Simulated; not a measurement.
**Nudged elastic band run: C3H4ClFO**

Input file:

```yaml
crystal:
  periodic: [false, false, false]
  atoms:
    - { symbol: F, position_ang: [-0.693695, -1.754956, 1.241739] }
    - { symbol: C, position_ang: [0.10315, -0.813866, 0.660768] }
    - { symbol: Cl, position_ang: [1.915055, -1.49387, 0.736233] }
    - { symbol: C, position_ang: [-0.227016, -0.234086, -0.769459] }
    - { symbol: C, position_ang: [-0.104404, 1.151506, -0.065794] }
    - { symbol: O, position_ang: [-0.00292, 0.505, 1.294615] }
    - { symbol: H, position_ang: [0.513285, -0.460235, -1.5506] }
    - { symbol: H, position_ang: [-1.247845, -0.481471, -1.101648] }
    - { symbol: H, position_ang: [-0.990175, 1.815732, -0.125057] }
    - { symbol: H, position_ang: [0.817564, 1.715148, -0.317698] }
magnetization:
  spin_polarized: true
basis:
  gaussian: { orbitals: STO-3G }
hamiltonian:
  xc: r2scan
  dispersion: d4
neb:
  order_check: false
  images: 2
  f_tol: 0.05
  max_iterations: 60
  climbing: true
  final_atoms:
    - { symbol: F, position_ang: [-1.01930747, -1.19846203, 1.15301028] }
    - { symbol: C, position_ang: [0.05272639, -0.64097024, 0.51803513] }
    - { symbol: Cl, position_ang: [1.64345705, -1.53881426, 1.03539879] }
    - { symbol: C, position_ang: [-0.12676106, -0.24407686, -0.97200056] }
    - { symbol: C, position_ang: [-0.4008324, 1.30427359, -0.55044107] }
    - { symbol: O, position_ang: [0.17917005, 0.81546541, 0.99830129] }
    - { symbol: H, position_ang: [0.77048447, -0.47921905, -1.56963975] }
    - { symbol: H, position_ang: [-0.99847078, -0.7703156, -1.40070224] }
    - { symbol: H, position_ang: [-0.61288309, 0.92644737, 1.64457143] }
    - { symbol: H, position_ang: [0.59541584, 1.77457368, -0.85343432] }
  initial_path:
    images:
      - { positions_ang: [[-0.693695, -1.754956, 1.241739], [0.10315, -0.813866, 0.660768], [1.915055, -1.49387, 0.736233], [-0.227016, -0.234086, -0.769459], [-0.104404, 1.151506, -0.065794], [-0.00292, 0.505, 1.294615], [0.513285, -0.460235, -1.5506], [-1.247845, -0.481471, -1.101648], [-0.990175, 1.815732, -0.125057], [0.817564, 1.715148, -0.317698]] }
      - { positions_ang: [[-0.82357014, -1.47391413, 1.2420672], [0.11949669, -0.77002029, 0.62203833], [1.6748063, -1.63511187, 0.83934044], [-0.11496184, -0.27230203, -0.82103796], [-0.2509801, 1.09334099, -0.18647403], [0.20824734, 0.61025352, 1.09379057], [0.67056456, -0.40301762, -1.52974755], [-1.06948307, -0.64253785, -1.24734859], [-0.74848887, 1.61219348, 0.5602366], [0.41736813, 1.8300178, -0.56976599]] }
      - { positions_ang: [[-0.93210763, -1.28841614, 1.21249096], [0.10268882, -0.71238837, 0.57446071], [1.58427365, -1.65009328, 0.93906237], [-0.08154353, -0.27563232, -0.88855181], [-0.34978957, 1.14426352, -0.34802305], [0.26894402, 0.71374199, 0.99501933], [0.75629772, -0.40934564, -1.53609414], [-0.98635833, -0.73881938, -1.34703333], [-0.6227249, 1.31576527, 1.15011274], [0.34331874, 1.84982636, -0.74834477]] }
      - { positions_ang: [[-1.01930747, -1.19846203, 1.15301028], [0.05272639, -0.64097024, 0.51803513], [1.64345705, -1.53881426, 1.03539879], [-0.12676106, -0.24407686, -0.97200056], [-0.4008324, 1.30427359, -0.55044107], [0.17917005, 0.81546541, 0.99830129], [0.77048447, -0.47921905, -1.56963975], [-0.99847078, -0.7703156, -1.40070224], [-0.61288309, 0.92644737, 1.64457143], [0.59541584, 1.77457368, -0.85343432]] }
```

Run as:

```bash
$ dft run input.yaml --threads 1 --pin off --max-ram 2048MiB --backend cpu --events-out ev --progress --plain --runs-dir out
```

Output, in part (warnings, iteration lines, the closing report on the highest movable image, with atoms numbered from 0):

```
NEB end point (image 0): max|allowed force component| = 1.573e-2 eV/Å (the criterion of neb.relax_end_points is 1.000e-2)
NEB end point (image 3): max|allowed force component| = 1.893e-2 eV/Å (the criterion of neb.relax_end_points is 1.000e-2)
NEB iter   1: max|band force component| = 6.277e0 eV/Å  barrier→ = 5.4955 eV  barrier← = 1.2111 eV  Δτ_max = 0.1986 Å  (121 SCF iters)
NEB iter   2: max|band force component| = 2.438e0 eV/Å  barrier→ = 4.6245 eV  barrier← = 0.3401 eV  Δτ_max = 0.1979 Å  (57 SCF iters)
NEB iter   3: max|band force component| = 1.583e0 eV/Å  barrier→ = 4.2844 eV  barrier← = 0.0000 eV  Δτ_max = 0.1518 Å  (59 SCF iters)
NEB iter   4: max|band force component| = 1.093e0 eV/Å  barrier→ = 4.2844 eV  barrier← = 0.0000 eV  Δτ_max = 0.0952 Å  (62 SCF iters)
NEB iter   5: max|band force component| = 1.217e0 eV/Å  barrier→ = 4.2844 eV  barrier← = 0.0000 eV  Δτ_max = 0.0447 Å  (61 SCF iters)
NEB iter   6: max|band force component| = 8.824e-1 eV/Å  barrier→ = 4.2844 eV  barrier← = 0.0000 eV  Δτ_max = 0.0452 Å  (61 SCF iters)
NEB iter   7: max|band force component| = 3.802e0 eV/Å  barrier→ = 3.4540 eV  barrier← = -0.8304 eV  CI = image 2  Δτ_max = 0.0480 Å  (55 SCF iters)
NEB iter   8: max|band force component| = 3.573e0 eV/Å  barrier→ = 3.6482 eV  barrier← = -0.6363 eV  CI = image 2  Δτ_max = 0.0961 Å  (54 SCF iters)
NEB iter   9: max|band force component| = 2.919e0 eV/Å  barrier→ = 3.9511 eV  barrier← = -0.3333 eV  CI = image 2  Δτ_max = 0.1573 Å  (61 SCF iters)
NEB iter  10: max|band force component| = 3.825e0 eV/Å  barrier→ = 4.7172 eV  barrier← = 0.4328 eV  CI = image 2  Δτ_max = 0.0813 Å  (66 SCF iters)
NEB iter  11: max|band force component| = 3.803e0 eV/Å  barrier→ = 4.8033 eV  barrier← = 0.5189 eV  CI = image 2  Δτ_max = 0.1613 Å  (62 SCF iters)
NEB iter  12: max|band force component| = 1.837e0 eV/Å  barrier→ = 4.6619 eV  barrier← = 0.3775 eV  CI = image 2  Δτ_max = 0.0580 Å  (63 SCF iters)
NEB iter  13: max|band force component| = 5.590e-1 eV/Å  barrier→ = 4.5527 eV  barrier← = 0.2682 eV  CI = image 2  Δτ_max = 0.0660 Å  (62 SCF iters)
NEB iter  14: max|band force component| = 1.381e0 eV/Å  barrier→ = 4.5609 eV  barrier← = 0.2765 eV  CI = image 2  Δτ_max = 0.0327 Å  (62 SCF iters)
NEB iter  15: max|band force component| = 1.388e-1 eV/Å  barrier→ = 4.5435 eV  barrier← = 0.2590 eV  CI = image 2  Δτ_max = 0.0136 Å  (64 SCF iters)
NEB iter  16: max|band force component| = 3.722e-2 eV/Å  barrier→ = 4.5430 eV  barrier← = 0.2585 eV  CI = image 2  Δτ_max = 0.0000 Å  (119 SCF iters)
Total energy: -20212.70707131 eV, -742.8032842058 hartree
Atom 0 at    -0.928247    -1.328734     1.219735 Å, force    -0.018281    -0.013754     0.019356 eV/Å
Atom 1 at     0.081220    -0.680002     0.574747 Å, force     0.031066     0.006029    -0.009460 eV/Å
Atom 2 at     1.734366    -1.530726     0.929655 Å, force    -0.005588     0.005238    -0.004054 eV/Å
Atom 3 at    -0.164518    -0.229646    -0.900855 Å, force     0.003413     0.006570    -0.011123 eV/Å
Atom 4 at    -0.317365     1.298697    -0.445480 Å, force     0.033759    -0.001941     0.020127 eV/Å
Atom 5 at     0.226811     0.750647     1.126428 Å, force    -0.027873     0.010407    -0.000653 eV/Å
Atom 6 at     0.688774    -0.488865    -1.550134 Å, force    -0.005811     0.001521    -0.004727 eV/Å
Atom 7 at    -1.083334    -0.690956    -1.304965 Å, force    -0.006308    -0.003348     0.004790 eV/Å
Atom 8 at    -0.789231     1.055835     1.159260 Å, force     0.007113    -0.004122    -0.016551 eV/Å
Atom 9 at     0.634523     1.792652    -0.805291 Å, force    -0.011490    -0.006600     0.002294 eV/Å
Dipole moment:    -0.320645    -0.102729     0.064165 e Å
```

The run converged. Neighbouring images differ by up to 4.1 eV, so the band resolves the path poorly. Another band between the same ends (5 images) ends at a top of the same energy, where a vibrational analysis finds 1 clearly imaginary mode. So few images can step over the top or miss a turn of the path. The orbitals stay closed-shell, which can raise the energy where a bond breaks towards radicals; this wasn't checked here. Limits of this set-up: minimal basis.

Final band (atoms are numbered from 1 in the order of the input):

```tsv
image	path coordinate (Å)	energy (kJ/mol)	C5–H9 (Å)	O6–H9 (Å)
0	0.00	0.0	1.11	2.17
1	1.15	42.4	1.11	1.97
2	2.31	438.3	1.69	1.06
3	2.95	413.4	2.24	1.03
```

Run time: 110 s on 1 CPU thread of a shared host.
